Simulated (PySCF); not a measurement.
# NClO (nitrosyl chloride): levels of theory compared

We compute a comparison of 5 runs (HF/3-21G, CAM-B3LYP/cc-pVTZ, M06-2X/cc-pVTZ, wB97M-V/cc-pVTZ, wB97X/cc-pVTZ) of NClO (nitrosyl chloride). 

The calculation is run with PySCF 2.14.0.

9 further runs of the same task are left out: 5 that didn't finish, 4 set aside as unsound or not needed. Runs told in other sessions of the task aren't counted.

## (1) Starting point

The species is NClO (3 atoms), meant as a singlet with charge 0. SMILES: `O=NCl`. The N2–Cl3 distance was set to 3.946 Å, away from the relaxed value. At this shape a bond of the SMILES string is far longer than usual.

Bond lengths: O1–N2 1.163 Å.

## (2) The energy at HF/3-21G (run 1)

input.py reads:

```python
from pyscf import gto

mol = gto.M(
    atom='''
O    2.204041  -2.040617   0.993257
N    1.214451  -2.265967   0.424537
Cl  -1.001310   0.877440  -0.456580
''',
    verbose=3,
    max_memory=1860,
    spin=0,
    basis='3-21g',
)

mf = mol.RHF()
mf.conv_tol = 1e-10
mf.kernel()
if not mf.converged:
    mf = mf.newton().run(mf.mo_coeff, mf.mo_occ)

e_final = mf.e_tot
print('Final energy', e_final)
```

Started as:

```console
OMP_NUM_THREADS=1 python input.py
```

The program printed:

```text
converged SCF energy = -585.620395916378
Final energy -585.6203959163776
```

It took 0.72 s on 1 thread of Arm Neoverse V2, shared host; peak memory 0.12 GiB.

## (3) A single-point energy at CAM-B3LYP/cc-pVTZ (run 2)

input.py reads:

```python
from pyscf import gto, dft

mol = gto.M(
    atom='''
O      4.165034    -3.856207     1.876984
N      2.294980    -4.282057     0.802259
Cl    -1.892202     1.658121    -0.862811
''',
    spin=0,
    basis='cc-pvtz',
    verbose=4,
    unit='bohr',
    max_memory=1860,
)

myscf = dft.RKS(mol, xc='cam-b3lyp')
myscf.grids.level = 5
myscf.conv_tol = 1e-10
myscf.kernel()
if not myscf.converged:
    myscf = myscf.newton().run(myscf.mo_coeff, myscf.mo_occ)

energy = myscf.e_tot
print(f'total energy: {energy:.8f} hartree')
```

Started as:

```console
OMP_NUM_THREADS=1 python input.py
```

The program printed:

```text
PySCF version 2.14.0

[INPUT] num. atoms = 3
[INPUT] num. electrons = 32
[INPUT] charge = 0
[INPUT] spin (= nelec alpha-beta = 2S) = 0
[INPUT] symmetry False subgroup None
[INPUT] Mole.unit = bohr
[INPUT] Symbol           X                Y                Z      unit          X                Y                Z       unit  Magmom
[INPUT]  1 O      2.204041075507  -2.040616864990   0.993257158061 AA    4.165034000000  -3.856207000000   1.876984000000 Bohr   0.0
[INPUT]  2 N      1.214451115517  -2.265966980260   0.424537180055 AA    2.294980000000  -4.282057000000   0.802259000000 Bohr   0.0
[INPUT]  3 Cl    -1.001310176857   0.877439846148  -0.456579918531 AA   -1.892202000000   1.658121000000  -0.862811000000 Bohr   0.0

[... 84 lines left out ...]
converged SCF energy = -590.006350026881
total energy: -590.00635003 hartree
```

Run time: 24 s. Hardware: 1 thread of Arm Neoverse V2, shared host; peak memory 0.46 GiB.

Runs 3 to 4 aren't shown in full; the table further down has their settings and results.

## (4) The energy at wB97X/cc-pVTZ (run 5)

input.xyz reads:

```xyz
3
ClNO
O      2.204041    -2.040617     0.993257
N      1.214451    -2.265967     0.424537
Cl    -1.001310     0.877440    -0.456580
```

job.py reads:

```python
from pyscf import gto, dft

system = gto.Mole()
system.atom = 'input.xyz'
system.charge = 0
system.spin = 0
system.verbose = 3
system.basis = 'cc-pvtz'
system.max_memory = 1860
system.build()

mf = dft.RKS(system)
mf.xc = 'wb97x'
mf.grids.level = 5
mf.conv_tol = 1e-10
mf.kernel()
if not mf.converged:
    mf = mf.newton().run(mf.mo_coeff, mf.mo_occ)

e_final = mf.e_tot
print('E = %.10f Eh' % e_final)
```

Started as:

```console
OMP_NUM_THREADS=1 python job.py
```

The program printed:

```text
converged SCF energy = -589.996609816067
E = -589.9966098161 Eh
```

Wall time 35 s (1 thread of Arm Neoverse V2, shared host); peak memory 0.46 GiB.

## (5) All runs side by side

```tsv
run	level	integration grid	nlc grid	energy (Eh)	dipole moment (D)	HOMO energy (eV)	LUMO energy (eV)	wall time
1	HF/3-21G	–	–	-585.620396	10.82	-8.29	-4.25	0.72 s
2	CAM-B3LYP/cc-pVTZ	5	–	-590.006350	8.62	-7.93	-5.66	24 s
3	M06-2X/cc-pVTZ	5	–	-589.974525	8.46	-7.91	-5.60	72 s
4	wB97M-V/cc-pVTZ	5	1	-589.984742	9.05	-8.62	-4.65	79 s
5	wB97X/cc-pVTZ	5	–	-589.996610	9.23	-8.79	-4.80	35 s
```

## (6) Summary of results

| quantity | value |
| --- | --- |
| run 5: total energy | -589.99661 Eh |
| run 5: dipole moment | 9.23 D |
| run 5: HOMO energy | -8.79 eV |
| run 5: LUMO energy | -4.80 eV |
| run 5: HOMO–LUMO gap | 3.99 eV |

In words: The dipole moment (its size) runs from 8.46 D (M06-2X/cc-pVTZ) to 10.82 D (HF/3-21G). The two ends differ in method and basis. The HOMO–LUMO gap runs from 2.27 eV (CAM-B3LYP/cc-pVTZ) to 4.04 eV (HF/3-21G). Totals of different functionals can't be ranked against each other. In all runs a closed-shell determinant meets a far-stretched bond; if it breaks into open shells, such a determinant describes it badly, and no broken-symmetry solution was shown. All runs together took 3.5 min, the longest 79 s.
